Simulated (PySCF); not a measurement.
# CH4Si (SMILES [CH][SiH3]) at FCI/STO-6G

What is the energy change on altering one bond length of CH4Si at FCI/STO-6G? Input form: a Python script.

The calculation is run with PySCF 2.14.0.

7 further runs of the same task are left out: 7 set aside as unsound or not needed.

### Step 1. The system as given

The species is CH4Si (6 atoms), meant as a triplet with charge 0. As SMILES, `[CH][SiH3]`. Geometry: relaxed at GFN2-xTB.

Bond lengths: C1–Si2 1.808 Å, C1–H3 1.070 Å, Si2–H4 1.473 Å, Si2–H5 1.473 Å, Si2–H6 1.464 Å. Angles: C1–Si2–H4 110.4°, C1–Si2–H5 110.4°, C1–Si2–H6 109.0°, Si2–C1–H3 147.9°, H4–Si2–H5 108.7°, H4–Si2–H6 109.2°, H5–Si2–H6 109.2°.

### Step 2. The energy at FCI/STO-6G

The input, run.py:

```python
from pyscf import gto, mcscf

mol = gto.M(
    atom='''
C      0.667310    -0.852170     0.734600
Si    -0.258900     0.404300    -0.178590
H      1.137890    -1.813490     0.730980
H     -1.544120    -0.143200    -0.644620
H      0.511450     0.860970    -1.347520
H     -0.513620     1.543590     0.705170
''',
    max_memory=1860,
    verbose=3,
    charge=0,
    basis='sto-6g',
    spin=2,
)

myscf = mol.ROHF()
myscf.conv_tol = 1e-10
myscf.kernel()
if not myscf.converged:
    myscf = myscf.newton().run(myscf.mo_coeff, myscf.mo_occ)

cas = mcscf.CASCI(myscf, myscf.mo_coeff.shape[-1] - 6, (mol.nelec[0] - 6, mol.nelec[1] - 6))  # full CI above the frozen core
cas.fix_spin_(ss=2.0)
cas.kernel()
etot = cas.e_tot
print('Final energy', etot)
```

The run is started by

```sh
$ OMP_NUM_THREADS=1 python run.py
```

The log of the run:

```text
converged SCF energy = -327.8929056842
CASCI E = -327.992923200303  E(CI) = -26.5905646160821  S^2 = 2.0000000
Final energy -327.9929232003027
```

Run time: 12 s. Hardware: 1 thread of Arm Neoverse V1, shared host; peak memory 0.24 GiB.

### Step 3. The distorted shape at the same level

The input, input.xyz:

```xyz
6

C      0.794669    -1.421809     0.292724
Si    -0.131541    -0.165339    -0.620466
H      1.265249    -2.383129     0.289104
H     -1.416761    -0.712839    -1.086496
H      0.638809     0.291331    -1.789396
H     -0.513620     1.543590     0.705170
```

The input, input.py:

```python
from pyscf import gto, scf, mcscf

molecule = gto.M(
    atom='input.xyz',
    basis='sto-6g',
    spin=2,
    verbose=4,
    max_memory=1860,
)

mf = scf.ROHF(molecule)
mf.conv_tol = 1e-10
mf.kernel()
if not mf.converged:
    mf = mf.newton().run(mf.mo_coeff, mf.mo_occ)

cas = mcscf.CASCI(mf, mf.mo_coeff.shape[-1] - 6, (molecule.nelec[0] - 6, molecule.nelec[1] - 6))  # full CI above the frozen core
cas.fix_spin_(ss=2.0)
cas.kernel()
energy = cas.e_tot
print('E(%s) = %.9f' % ('FCI', energy))
```

The run is started by

```sh
$ OMP_NUM_THREADS=1 python input.py
```

The log of the run:

```text
PySCF version 2.14.0

[... 60 lines left out ...]
converged SCF energy = -327.747074221307
[... 1 line left out ...]
******** <class 'pyscf.mcscf.casci.CASCI'> ********
CAS (7e+5e, 12o), ncore = 6, nvir = 0
natorb = False
canonicalization = True
sorting_mo_energy = False
******** <class 'pyscf.fci.addons.SpinPenaltyFCISolver'> ********
max. cycles = 200
conv_tol = 1e-08
davidson only = True
linear dependence = 1e-12
level shift = 0.001
max iter space = 12
nroots = 1
pspace_size = 400
spin = None
Density matrix diagonal elements [1.97451875 1.97527815 1.96810337 1.96734444 1.81952303 1.00152687
 1.00046924 0.1834346  0.03287903 0.03105334 0.02489568 0.02097351]
CASCI converged
CASCI E = -327.888748220976  E(CI) = -25.7500434910406  S^2 = 2.0000000
E(FCI) = -327.888748221
```

Wall time 17 s (1 thread of Arm Neoverse V1, shared host); peak memory 0.25 GiB.

### Step 4. Summary of results

At FCI/STO-6G, 6 core orbitals frozen:

| quantity | value |
| --- | --- |
| first shape: total energy | -327.99292 Eh |
| first shape: dipole moment (Hartree–Fock density) | 0.17 D |
| first shape: correlation energy (6 core orbitals frozen) | -100.0 mEh |
| distorted shape: total energy | -327.88875 Eh |
| distorted shape: dipole moment (Hartree–Fock density) | 0.82 D |
| distorted shape: correlation energy (6 core orbitals frozen) | -141.7 mEh |
| energy change with the Si2–H6 bond stretched from 1.464 to 2.196 Å | 2.835 eV |

What this shows: With the Si2–H6 bond stretched from 1.464 to 2.196 Å the energy rises by 2.83 eV (65 kcal/mol). The first shape isn't relaxed at this level, so the change isn't measured from a minimum. The minimal basis adds a large error of its own.
